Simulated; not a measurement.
# BSCl: up Jacob's ladder to CCSD(T)

How much do the methods differ for BSCl? The plan is to run it at one geometry with functionals of several rungs and with coupled cluster. The yardstick is the atomisation energy at the CCSD(T) limit.

The runs use an electronic-structure code, Gaussian basis; functionals in def2-TZVPP, the program's frozen cores in correlated methods.

Levels to be run: LDA (SPW92), PBE-D4, revPBE-D4, BLYP-D4, r2SCAN-D4, B97M-V, PBE0-D4, B3LYP-D4, r2SCANh-D4, r2SCAN0-D4, HSE06-D4, BHLYP-D4, CAM-B3LYP-D4, LC-ωPBE, ωB97X-V, ωB97M-V, B2PLYP, PBE-QIDH; CCSD(T)/def2-SVP; CCSD(T)/def2-TZVPP; CCSD(T)/def2-QZVPP; extrapolation to the limit; RPA on PBE.

**1. The relaxed structure**

An earlier PBE0-D4 in a triple-zeta def2 set relaxation fixed the geometry.

SMILES `S=BCl`, 3 atoms, charge 0, spin multiplicity 1.

Atoms are counted from 1 here; the program's logs count them from 0.

Bond lengths: S1–B2 1.606 Å, B2–Cl3 1.677 Å. Angles: S1–B2–Cl3 180.0°.

**2. LDA**

This LDA is Slater exchange with PW92 correlation.

Contents of in.yaml:

```yaml
crystal:
  periodic: [false, false, false]
  atoms:
    - {symbol: S, position_ang: [-1.049205, 1.165341, -0.443974]}
    - {symbol: B, position_ang: [-0.015259, 0.016922, -0.006463]}
    - {symbol: Cl, position_ang: [1.064463, -1.182273, 0.450427]}
basis:
  gaussian: {orbitals: def2-TZVPP}
hamiltonian: {xc: lda}
output: {orbitals: {seedname: orbitals}}
```

On the command line:

```console
$ dft run in.yaml --threads 2 --pin off --events-out ev --progress --plain --max-ram 32768MiB --backend cpu
```

Further steps of the session: PBE-D4 (GGA); revPBE-D4 (GGA); BLYP-D4 (GGA); r2SCAN-D4 (meta-GGA); B97M-V (meta-GGA); PBE0-D4 (hybrid); B3LYP-D4 (hybrid); r2SCANh-D4 (hybrid); r2SCAN0-D4 (hybrid); HSE06-D4 (hybrid); BHLYP-D4 (hybrid); CAM-B3LYP-D4 (range-separated); LC-ωPBE (range-separated); ωB97X-V (range-separated); ωB97M-V (range-separated); B2PLYP (double hybrid); PBE-QIDH (double hybrid); CCSD(T) in def2-SVP; CCSD(T) in def2-TZVPP; CCSD(T) in def2-QZVPP; RPA on PBE orbitals.

Q: Predict the results of all the runs planned. Wanted: atomisation energy, CCSD(T)/CBS; farthest beyond LDA; mean size of error, GGA; mean size of error, meta-GGA; mean size of error, hybrid; mean size of error, range-separated; mean size of error, double hybrid; gap, smallest and largest; T1 diagnostic.

**Answer**, as computed:

| quantity | value |
| --- | --- |
| atomisation energy, CCSD(T)/CBS | 257.2 kcal/mol |
| functionals within 1.3 kcal/mol (0.5 %) | B3LYP-D4, CAM-B3LYP-D4, B2PLYP |
| farthest beyond LDA | PBE-D4 (+16.1 kcal/mol) |
| mean size of error, GGA | 8.8 kcal/mol |
| mean size of error, meta-GGA | 11.4 kcal/mol |
| mean size of error, hybrid | 5.8 kcal/mol |
| mean size of error, range-separated | 2.8 kcal/mol |
| mean size of error, double hybrid | 2.6 kcal/mol |
| gap, smallest and largest | 5.19 eV (LDA (SPW92)), 12.22 eV (LC-ωPBE) |
| T1 diagnostic | 0.0154 |
| triples share of the correlation energy | 5.2 % |

What this shows: The LDA atomisation energy is off by 49.3 kcal/mol (19 %): it overbinds. PBE-D4 misses by +16.1 kcal/mol. Double hybrids carry the basis error of their MP2 part in triple zeta, and no dispersion term here, so their miss is partly the set-up's. Taken by rung, double hybrid functionals do best (2.6 kcal/mol on average) and meta-GGA ones worst beyond LDA (11.4 kcal/mol). The gap between the best rungs is small, so their order is not settled. RPA and LDA stand outside this count. The reference freezes the cores and leaves out relativity and excitations past (T), so misses under about 1.3 kcal/mol can't be ranked. Hartree-Fock recovers 73 % of the binding; the rest is correlation. CCSD(T) in def2-SVP is off by -12.0 kcal/mol, so the small basis spoils what the method gains. The gap grows from 5.2 to 12.2 eV across the functionals, mostly with the share of exact exchange.

Timing: 22 of the runs behind this (inputs of 3 atoms) took 0.76 to 23 s of wall time each (median 2.9 s), on 2 threads of AMD EPYC 7R13, plus one NVIDIA H100 GPU for one of the runs. Of these: CCSD(T)/def2-SVP single point, 0.87 s on 2 threads; PBE-D4/def2-TZVPP single point, 1.5 s on 2 threads; BHLYP-D4/def2-TZVPP single point, 2.3 s on 2 threads; LC-wPBE/def2-TZVPP single point, 3.8 s on 2 threads; wB97M-V/def2-TZVPP single point, 6 s on 2 threads; CCSD(T)/def2-QZVPP single point, 23 s on one NVIDIA H100 GPU, with 2 threads. This isn't a like-for-like benchmark. The hosts and some GPUs were shared, so the times are rough. The program was a development build.
